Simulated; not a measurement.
Molecule: chloro(trimethyl)silane, C$_{3}$H$_{9}$ClSi, net charge 0, singlet state. SMILES: C[Si](C)(C)Cl
Coordinates optimised at B3LYP-D3(BJ)/def2-TZVP:
```
Si
C 1 1.8663
H 2 1.0913 1 111.02
H 2 1.0913 3 108.07 1 -121.97
H 2 1.0932 3 108.13 4 -116.82
C 1 1.8663 2 111.47 3 -177.48
H 6 1.0913 1 111.02 2 177.48
H 6 1.0913 7 108.07 1 121.97
H 6 1.0932 7 108.13 8 116.82
C 1 1.8663 2 111.47 3 57.25
H 10 1.0913 1 111.02 2 -57.25
H 10 1.0913 11 108.07 1 121.97
H 10 1.0932 11 108.13 12 116.82
Cl 1 2.0919 2 107.39 3 -60.12
```


Wanted: enthalpy of formation at 298 K (from the atomisation energy, B3LYP-D3(BJ)/def2-TZVP harmonic zero-point and thermal terms from the program, and the atoms' enthalpies of formation in the G2/97 table, which holds older values for B and Si; no spin-orbit terms, and no core term in the frozen-core levels), in kJ/mol. Correlated levels leave the core frozen unless marked. UHF or UKS for open shells. No spin-orbit coupling. No relativistic terms. The coupled-cluster limit lacks core correlation, which all-electron functionals hold. Basis-set limits of correlation are two-point, X^-3; Hartree-Fock from the larger set.

| level | program | enthalpy of formation at 298 K (kJ/mol) | minus last row |
|---|---|---|---|
| HF/STO-3G | unnamed code | -250.2 | 105.4 |
| BLYP-D4/def2-TZVPD | unnamed code + dftd4 | -290.7 | 64.9 |
| revPBE-D4/def2-TZVPD | unnamed code + dftd4 | -297.6 | 58.0 |
| B3LYP-D4/def2-TZVPD | unnamed code + dftd4 | -336.9 | 18.7 |
| PBE0-D3(BJ)/def2-TZVP | unnamed code + dftd3 | -360.1 | -4.5 |
| CAM-B3LYP-D3(BJ)/def2-TZVPD | unnamed code + dftd3 | -355.3 | 0.3 |
| LC-wPBE-D4/def2-TZVPD | unnamed code + dftd4 | -356.8 | -1.2 |
| B2GP-PLYP/def2-TZVPD | unnamed code | -266.2 | 89.4 |
| B2PLYP-D3(BJ)/def2-TZVPD | unnamed code + dftd3 | -295.8 | 59.8 |
| RPA@PBE/cc-pV(Q+d)Z | unnamed code | -75.8 | 279.8 |
| MP2/cc-pV(Q+d)Z | unnamed code | -348.5 | 7.1 |
| SCS-MP2/aug-cc-pV(D+d)Z | unnamed code | -44.5 | 311.1 |
| CCSD/aug-cc-pV(D+d)Z | unnamed code | 26.4 | 382.0 |
| CCSD(T)/cc-pV(T+d)Z | unnamed code | -229.9 | 125.7 |
| CCSD(T)/CBS(cc-pV(T+d)Z,cc-pV(Q+d)Z) | unnamed code | -355.6 | 0.0 |
